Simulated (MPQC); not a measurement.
# C2H3F3 (1,1,1-trifluoroethane) at SVWN5/cc-pVDZ

Aim: the energy change on altering one bond length of C2H3F3 (1,1,1-trifluoroethane) at SVWN5/cc-pVDZ, from 2 runs. 

The results are computed with MPQC 2.3.1.

### 1 The molecule

C2H3F3 has 8 atoms, charge 0, and is taken as a singlet. As SMILES, `CC(F)(F)F`. The shape is that of a PBE0-D4/def2-TZVP optimisation.

Bond lengths: C1–C2 1.497 Å, C2–F3 1.341 Å, C2–F4 1.341 Å, C2–F5 1.341 Å, C1–H6 1.089 Å, C1–H7 1.089 Å, C1–H8 1.089 Å. Some angles: C1–C2–F3 111.8°, C1–C2–F4 111.8°, C1–C2–F5 111.8°, F3–C2–F4 107.1°, F3–C2–F5 107.1°, F4–C2–F5 107.1°, C2–C1–H6 109.3°, C2–C1–H7 109.3°, C2–C1–H8 109.3°, H6–C1–H7 109.7°.

### 2 A single-point energy at SVWN5/cc-pVDZ

Contents of mol.in:

```
molecule<Molecule>: (
    symmetry = c1
    unit = bohr
    { atoms geometry } = {
        C  [ -1.16293746 -0.26739625 0.89100587 ]
        C  [ 1.05371129 0.20768090 -0.80067696 ]
        F  [ 3.19892838 -0.72187538 0.17744528 ]
        F  [ 0.74681976 -0.86587251 -3.07590721 ]
        F  [ 1.42523144 2.68397801 -1.19033849 ]
        H  [ -0.83450306 0.63457003 2.71156802 ]
        H  [ -1.39461788 -2.29526135 1.15500061 ]
        H  [ -2.85839974 0.51608420 0.02645617 ]
    }
)
basis<GaussianBasisSet>: (
    name = "cc-pVDZ"
    molecule = $:molecule
    basisdir = "."
    puream = yes
)
mpqc: (
    checkpoint = no
    savestate = no
    restart = no
    do_energy = yes
    do_gradient = no
    optimize = no
    mole<CLKS>: (
        molecule = $:molecule
        basis = $:basis
        total_charge = 0
        memory = 1000000000
        print_evals = yes
        print_npa = yes
        maxiter = 120
        value_accuracy = 1e-08
        functional<StdDenFunctional>: ( name = "SVWN5" )
        integrator<RadialAngularIntegrator>: ( grid = xfine )
        guess_wavefunction<CLHF>: (
            molecule = $:molecule
            total_charge = 0
            memory = 1000000000
            value_accuracy = 1e-3
            basis<GaussianBasisSet>: (
                name = "STO-2G"
                molecule = $:molecule
            )
        )
    )
)
```

The basis set cc-pVDZ is read from a file made from the Basis Set Exchange's data (not shown).

The run is started by

```sh
$ mpqc mol.in > mol.out
```

Output:

```text
MPQC: Massively Parallel Quantum Chemistry
                                   Version 2.3.1

  Using IntegralV3 by default for molecular integrals evaluation

      CLSCF::init: total charge = 0

      docc = [ 21 ]
      nbasis = 28

  CLSCF::init: total charge = 0

  docc = [ 21 ]
  nbasis = 85

  Molecular formula C2H3F3

  MPQC options:
    matrixkit     = <ReplSCMatrixKit>
    restart       = no
    checkpoint    = no
    savestate     = no
    do_energy     = yes
    do_gradient   = no
    optimize      = no
    write_pdb     = no
    print_mole    = yes
    print_timings = yes

  SCF::compute: energy accuracy = 1.0000000e-08

  nuclear repulsion energy =  202.1163932406

  integral intermediate storage = 637551 bytes
  integral cache = 999303969 bytes
  Projecting guess wavefunction into the present basis set

      SCF::compute: energy accuracy = 1.0000000e-03

      nuclear repulsion energy =  202.1163932406
[... 12 lines left out ...]
      iter     3 energy = -359.6200407239 delta = 3.07129e-02
[... 19 lines left out ...]
  iter     1 energy = -374.2549430936 delta = 1.57371e-01
[... 4 lines left out ...]
  Integrated electron density error = -0.000038112319
[... 4 lines left out ...]
  iter     6 energy = -374.9617446947 delta = 1.98667e-03
[... 4 lines left out ...]
  Integrated electron density error = -0.000001547380
[... 1 line left out ...]
  Integrated electron density error = -0.000001547393
[... 1 line left out ...]
  Integrated electron density error = -0.000001547400
  iter    11 energy = -374.9616393019 delta = 1.16423e-06
  Integrated electron density error = -0.000001547402
[... 1 line left out ...]
  Integrated electron density error = -0.000001547401
[... 1 line left out ...]
  Integrated electron density error = -0.000001547404
[... 1 line left out ...]
  Integrated electron density error = -0.000001547402
[... 13 lines left out ...]
Value of the MolecularEnergy: -374.9616393019
[... 43 lines left out ...]
    CLSCF Parameters:
      charge = 0
      ndocc = 21
      docc = [ 21 ]

    Functional:
      Standard Density Functional: SVWN5
      Sum of Functionals:
        +0.0000000000000000 Hartree-Fock Exchange
        +1.0000000000000000
          Object of type SlaterXFunctional
        +1.0000000000000000
          Object of type VWN5LCFunctional
    Integrator:
      RadialAngularIntegrator:
        Pruned xfine grid employed
                             CPU  Wall
mpqc:                      34.75 34.75
  NAO:                      0.01  0.01
  calc:                    34.74 34.74
[... 5 lines of this table left out ...]
        accum:              0.00  0.00
        init pmax:          0.00  0.00
        integrate:         12.73 12.73
        local data:         0.00  0.00
        setup:              0.00  0.00
        sum:                0.00  0.00
        symm:               0.00  0.00
[... 6 lines of this table left out ...]
          ao_gmat:          0.01  0.01
          init pmax:        0.00  0.00
          local data:       0.00  0.00
          setup:            0.00  0.00
          sum:              0.00  0.00
          symm:             0.00  0.00
  input:                    0.01  0.01
```

It took 35 s on 1 thread of Intel Xeon 6975P-C (Granite Rapids), shared host; peak memory 0.51 GiB.

### 3 The distorted shape at the same level

Contents of input.in:

```
% emacs should use -*- KeyVal -*- mode
molecule<Molecule>: (
  symmetry = c1
  unit = angstrom
  { atoms geometry } = {
    C  [ -1.201938      -0.267208       0.919129 ]
    C  [ 0.557600       0.109900      -0.423700 ]
    F  [ 1.692800      -0.382000       0.093900 ]
    F  [ 0.395200      -0.458200      -1.627700 ]
    F  [ 0.754200       1.420300      -0.629900 ]
    H  [ -1.028138       0.210092       1.882529 ]
    H  [ -1.324538      -1.340308       1.058829 ]
    H  [ -2.099138       0.147392       0.461629 ]
  }
)
basis<GaussianBasisSet>: (
  name = "cc-pVDZ"
  molecule = $:molecule
  basisdir = "."
  puream = yes
)
mpqc: (
  checkpoint = no
  savestate = no
  restart = no
  do_energy = yes
  do_gradient = no
  optimize = no
  mole<CLKS>: (
    molecule = $:molecule
    basis = $:basis
    total_charge = 0
    memory = 1000000000
    print_evals = yes
    print_npa = yes
    maxiter = 120
    value_accuracy = 1e-08
    functional<StdDenFunctional>: ( name = "SVWN5" )
    integrator<RadialAngularIntegrator>: ( grid = xfine )
    guess_wavefunction<CLHF>: (
      molecule = $:molecule
      total_charge = 0
      memory = 1000000000
      value_accuracy = 1e-3
      basis<GaussianBasisSet>: (
        name = "STO-3G"
        molecule = $:molecule
      )
    )
  )
)
```

The basis set cc-pVDZ is read from a file made from the Basis Set Exchange's data (not shown).

The run is started by

```sh
$ mpqc input.in > input.out
```

Output (excerpt; [...] marks lines left out):

```text
MPQC: Massively Parallel Quantum Chemistry
[...]
      CLSCF::init: total charge = 0
[...]
      nbasis = 28
[...]
      iter     5 energy = -370.5521111606 delta = 2.47450e-03
[...]
  Integrated electron density error = 0.000101621454
[... 4 lines left out ...]
[...]
  Integrated electron density error = -0.000000910625
[... 1 line left out ...]
[...]
  iter    12 energy = -374.8581705203 delta = 1.36485e-06
  Integrated electron density error = -0.000000910630
[... 1 line left out ...]
  Integrated electron density error = -0.000000910629
[... 1 line left out ...]
  Integrated electron density error = -0.000000910629
[... 1 line left out ...]
  Integrated electron density error = -0.000000910630
[... 13 lines left out ...]
Value of the MolecularEnergy: -374.8581705204
[...]
```

Wall time 35 s (1 thread of Intel Xeon 6975P-C (Granite Rapids), shared host); peak memory 0.51 GiB.

### 4 What came out

At SVWN5/cc-pVDZ:

```
                                                         quantity          value
                                        first shape: total energy  -374.96164 Eh
                                         first shape: HOMO energy       -8.86 eV
                                         first shape: LUMO energy        1.25 eV
                                       first shape: HOMO–LUMO gap       10.11 eV
                                    distorted shape: total energy  -374.85817 Eh
                                     distorted shape: HOMO energy       -7.26 eV
                                     distorted shape: LUMO energy       -2.32 eV
                                   distorted shape: HOMO–LUMO gap        4.94 eV
energy change with the C1–C2 bond stretched from 1.497 to 2.245 Å       2.816 eV
```

One bond (distorted shape) is far stretched, which a spin-restricted single reference describes badly; a broken-symmetry solution may lie lower. With the C1–C2 bond stretched from 1.497 to 2.245 Å the energy rises by 2.82 eV (65 kcal/mol). The first shape isn't relaxed at this level, so the change isn't measured from a minimum. A restricted reference can't describe the breaking bond well at this length.
